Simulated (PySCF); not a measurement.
# Core binding energy against partial charge

Species: butadiene monoxide, C4H6O.
Z-matrix (Å and degrees, PBE0-D3(BJ)/def2-SVP geometry), rows numbered from 1:
```
C 
C   1  1.3337
C   2  1.4750  1  123.94
C   3  1.4705  2  121.51  1  -145.46
O   4  1.4031  3   59.05  2  -103.74
H   1  1.0946  2  121.28  3    -1.11
H   1  1.0922  2  121.56  3   178.89
H   2  1.0961  1  120.74  3  -179.73
H   3  1.0991  2  115.59  1     7.98
H   4  1.0981  3  119.19  5  -104.80
H   4  1.0983  3  119.32  5   104.48
```

Binding energies: delta-SCF UKS SCAN, pcX-2 on the ionised atom, pcseg-1 elsewhere, spin-free X2C (PySCF 2.14.0). Charges: PBE0/pcSseg-1 ground-state density, for the ionised atom.

```
atom                 environment  C 1s (eV)  Mulliken (e)  IAO (e)  Hirshfeld (e)  ESP (e)
  C1        terminal =CH2 carbon     290.38        -0.160   -0.309         -0.098   -0.460
  C2            alkene CH carbon     290.86        -0.143   -0.143         -0.045   -0.063
  C4  sp3 carbon bound to oxygen     292.19        +0.032   -0.081         -0.016   -0.190
  C3  sp3 carbon bound to oxygen     292.40        -0.051   +0.060         +0.020   -0.019
```

**Question.** How well does each charge scheme correlate with the binding energies over these sites?

**Answer.** Hirshfeld: r = 0.94, slope 18.7 eV per e; IAO: r = 0.92, slope 5.9 eV per e; Mulliken: r = 0.88, slope 9.8 eV per e; ESP: r = 0.64, slope 3.2 eV per e. On 4 points no scheme stands out.

**Question.** The point-charge model writes a binding energy as kq + V + constant, with V the potential of the other atoms' charges at the site. What does it give with the ESP charges?

**Answer.** V = Σ 14.40 eV Å × q/r over all other atoms: +5.34 eV at C1, -0.72 eV at C2, +2.07 eV at C4, -0.94 eV at C3. Fitting binding energy − V to q gives k = 17.9 eV per e and leaves an rms residual of 0.37 eV, against 0.66 eV for the fit on q alone. The model has no term for differences in relaxation between sites.

One conformer (not necessarily the lowest) at the PBE0-D3(BJ)/def2-SVP geometry, without solvent, vibrations or thermal averaging.

Timing: of two timed runs behind this (inputs of 11 atoms), the shorter took 7.2 s of wall time and the longer 29 s, on one thread (processor not recorded). For example: PBE0/pcSseg-1 NMR shielding, 7.2 s.
